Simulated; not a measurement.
Reactions of `OCC(O)O`.

Calculated with an electronic-structure code (gas phase, PBE0-D4/def2-TZVP geometries, no zero-point term in ΔE). CCSD(T)/CBS adds triple-zeta CCSD(T) − MP2 to the extrapolated MP2 energy (def2 sets, frozen cores). This one scheme is used for every species, atoms too. Functionals use def2-TZVPP. Open shells (•) are unrestricted, without spin–orbit coupling. Spin–orbit coupling would lower the free atoms: a little for C, O. One conformer a species, not always the lowest.

```csv
reaction,ωB97M-V (eV),PBE-D4 (eV)
`OCC(O)O` → 2 C• + 6 H• + 3 O•,44.35,45.43
`OCC(O)O` + `N#CO` → `N#COCO` + `OCO`,0.46,0.39
`OCC(O)O` + H–F → `OC(O)CF` + H₂O,0.09,0.11
`OCC(O)O` + H₂O → `OC(O)O` + CH₃OH,0.28,0.26
`OCC(O)O` + H₂ → `OCCO` + H₂O,-0.45,-0.45
`OCC(O)O` → `OCOCO`,0.45,0.41
`OCC(O)O` → `CC(O)(O)O`,-0.47,-0.43
`OCC(O)O` → `[CH2]` (triplet) + `OC(O)O`,4.25,4.28
`OCC(O)O` + H–F → `OC(O)F` + CH₃OH,0.22,0.21
`OCC(O)O` + fluoromethane → `OCC(O)CF` + H₂O,-0.10,-0.07
```

Task: Give the CCSD(T)/CBS values in the same order. (Best estimate.)

Result: Computed: 44.32, 0.47, 0.13, 0.35, -0.53, 0.47, -0.46, 4.24, 0.34, -0.17 eV.

Largest T1 diagnostic: 0.014, for `N#CO`.

Wall times of runs on species here: PBE0-D4/def2-TZVP vibrational analysis (10 runs), 0.15 s to 2 min each. They ran on 2 threads of various AMD EPYC and Arm Neoverse processors (where recorded). Some shared hosts; development build.
